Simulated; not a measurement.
in.yaml

```yaml
crystal:
  periodic: [false, false, false]
  atoms:
    - {symbol: Mo, position_ang: [0.000000, 0.000000, 0.000000]}
    - {symbol: H, position_ang: [0.000000, 0.000000, 1.699200]}
basis:
  gaussian: {orbitals: def2-SVPD}
total_charge: 1
magnetization: {spin_polarized: false, initial_magnetization: 4}
hamiltonian: {pseudopotentials: {relativity: none}}
correlation: {active_space: {ras: {orbitals: [5, 4, 33], electrons: 14, max_holes: 2, max_particles: 2}, fixed_orbitals: true}}
```

```sh
$ dft run in.yaml --threads 1 --pin off --events-out ev --progress --plain --max-ram 2393MiB
```

The program prints:

```
408 factors; integrals over basis functions are off by at most 1.4e-3 eV
mean field evaluation 1: about -1843.9497 eV, gradient 1.4e1 eV
mean field evaluation 2: about -1843.9524 eV, gradient 1.4e1 eV
mean field evaluation 4: about -1844.6056 eV, gradient 1.6e0 eV
mean field evaluation 8: about -1844.6198 eV, gradient 1.3e-1 eV
mean field evaluation 16: about -1844.6338 eV, gradient 7.0e-1 eV
mean field evaluation 32: about -1844.7782 eV, gradient 1.6e0 eV
mean field evaluation 64: about -1845.6626 eV, gradient 3.2e-1 eV
mean field evaluation 96: about -1844.7856 eV, gradient 3.7e-2 eV
mean field -1845.67503701 eV, -67.8273065667 hartree, gradient 1.7e-6 eV, S^2 6.000000; 14 other end points of the search recorded, 0 dependent functions left out
reference -1845.67503701 eV, -67.8273065667 hartree; 9, 5 occupied and 33, 37 virtual orbitals, 408 factors
state -1851.68150251 eV, -68.0480401024 hartree
Total energy: -1851.68150251 eV, -68.0480401024 hartree
```

Ran on 1 thread of Arm Neoverse V2, shared host: 17 s wall, 0.12 GiB peak host memory.
